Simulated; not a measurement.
System: chalcopyrite AgGaSe2. Method: r²SCAN (plane waves, PAW).

Run with plane-wave cutoff 560 eV, 8×8×8 k mesh, Fermi–Dirac smearing 0.01 eV, no spin polarisation, scalar-relativistic PAW data made under PBE.

Shape and atoms are relaxed at each volume.

Pressure at four volumes; x = ln(V/24.875 Å³). One pressure is withheld.

| V (Å³/atom) | x | P (GPa) |
|---|---|---|
| 23.880 | -0.0408 | 2.58 |
| 24.875 | 0.0000 | 0.00 |
| 25.372 | 0.0198 | -1.09 |
| 25.869 | 0.0392 | ? |

Problem. Pass a parabola P(x) through the three rows shown, estimate the bulk modulus and its pressure derivative near zero pressure, and predict the withheld pressure.

Solution. Slopes between the rows: (0.00 − (2.58))/(0.0000 − (-0.0408)) = -63.24 and (-1.09 − (0.00))/(0.0198 − (0.0000)) = -55.05 GPa. Their difference over the span 0.0606 is c = 8.19/0.0606 = 135.1 GPa, so P(x) = 2.58 + (-63.24)(x − (-0.0408)) + 135.1 (x − (-0.0408))(x − (0.0000)). At the middle row B = −dP/dx = −[-63.24 + 135.1 × 0.0408] = 57.7 GPa, and B′ = dB/dP = 2c/B = 4.7. At x = 0.0392 the parabola gives -2.06 GPa; the run gives -2.05 GPa. The Birch–Murnaghan fit to the energies at all volumes has B0 = 57.4 GPa and B′ = 4.7.

Note: the bulk modulus comes from volumes at which shape and atoms were relaxed.
